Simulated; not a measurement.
A nudged elastic band was laid between two geometries of CH5AlO (8 atoms, charge 0, multiplicity 1).

Level of theory: RKS r2SCANh-D4/def2-SVP.

```json
{"movable images": "7", "climbing image": "yes", "spring": "5.0 eV/Å²", "optimiser": "quadratic models (default)", "start path": "through a guess of the saddle point", "force threshold": "0.05 eV/Å", "iteration limit": "60", "end points": "relaxed"}
```

Initial state:

```xyz
8
Properties=species:S:1:pos:R:3
Al -0.052 -0.055 -0.729
H 0.119 0.789 -2.065
O -0.505 -1.695 -0.850
H -0.673 -2.176 -1.662
C 0.230 0.664 1.050
H 1.271 1.000 1.187
H 0.011 -0.076 1.834
H -0.401 1.549 1.235
```

Final state:

```xyz
8
Properties=species:S:1:pos:R:3
Al -0.277 -1.003 0.055
H 0.014 0.397 -2.027
O -0.686 -2.388 -0.646
H -0.189 -0.333 -2.137
C 0.210 0.589 1.040
H 1.236 0.900 0.794
H 0.158 0.414 2.125
H -0.466 1.423 0.797
```

(1) Which bonds break or form, and what moves?

(2) Give the energies along the band, and the barrier.

(3) What is the geometry of the highest image?

(4) What are the harmonic wavenumbers there?

Answers

(1) Bonds broken: Al1–H2, O3–H4. Bonds formed: H2–H4. CH5AlO becomes CH3AlO + H2.

(2) The run converged. The highest image is number 5 of 0 to 8, 267.0 kJ/mol above the first end and 19.2 kJ/mol above the last; the last end lies 247.8 kJ/mol above the first. A vibrational analysis at the climbing image gives one clearly imaginary mode, 774i cm⁻¹: a first-order saddle point. The orbitals stay closed-shell, which can raise the energy where a bond breaks towards radicals; this wasn't checked here.

```
image  path coordinate (Å)  energy (kJ/mol)  Al1–H2 (Å)  O3–H4 (Å)  H2–H4 (Å)
    0                 0.00              0.0        1.59       0.96       3.10
    1                 0.45              5.0        1.59       0.96       2.83
    2                 0.91             25.4        1.58       0.97       2.39
    3                 1.36             71.0        1.60       0.98       1.85
    4                 1.82            174.8        1.73       1.11       1.31
    5                 2.27            267.0        1.93       1.61       0.89
    6                 2.63            255.9        2.19       2.00       0.79
    7                 2.99            249.0        2.42       2.35       0.77
    8                 3.34            247.8        2.53       2.59       0.77
```

(3) 
```xyz
8
Properties=species:S:1:pos:R:3:forces:R:3
Al -0.170 -0.693 -0.227 0.00 0.00 0.00
H -0.117 0.100 -1.989 0.00 0.00 0.00
O -0.524 -2.062 -1.040 0.00 0.00 0.00
H -0.304 -0.767 -1.971 0.00 0.00 0.00
C 0.218 0.648 1.104 0.00 0.00 0.00
H 1.272 0.959 1.051 0.00 0.00 0.00
H 0.028 0.271 2.120 0.00 0.00 0.00
H -0.402 1.544 0.952 0.00 0.00 0.00
```

(4) 774i, 62, 178, 213, 592, 653, 658, 715, 1096, 1104, 1214, 1424, 1426, 1719, 2536, 3055, 3164, 3168 cm⁻¹.

The run took 120 s on 2 threads of INTEL(R) XEON(R) PLATINUM 8581C CPU @ 2.10GHz (Emerald Rapids), on a shared host, peak memory 0.17 GiB.
